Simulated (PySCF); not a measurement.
Lewis adducts of Al(H)3. Gas-phase values, no solvent. One relaxed conformer stands for each flexible species; it need not be the lowest. Strings in code marks are SMILES.

Computed with B3LYP-D3(BJ)/def2-TZVP // B3LYP-D3(BJ)/def2-SVP (PySCF). All candidates: neutral, multiplicity 1. B3LYP has the VWN-RPA correlation part, as in Gaussian. Excitations are Tamm–Dancoff values on a coarser integration grid. The basis has no diffuse functions, so Rydberg states are missing or too high.

The HOMO is -7.23 eV and the S1 excitation (TDA) is 5.62 eV. The HOMO–LUMO gap comes out as 6.51 eV.

Say which member has these values.
A. `COC`
B. [Al(H)3(pyridine)]
C. `CC#N`
D. [Al(H)3(NH3)]

D, [Al(H)3(NH3)]. The others give [Al(H)3(pyridine)]: -6.90 eV, 3.89 eV, 4.55 eV; `CC#N`: -9.19 eV, 7.72 eV, 9.63 eV; `COC`: -7.21 eV, 7.13 eV, 8.22 eV
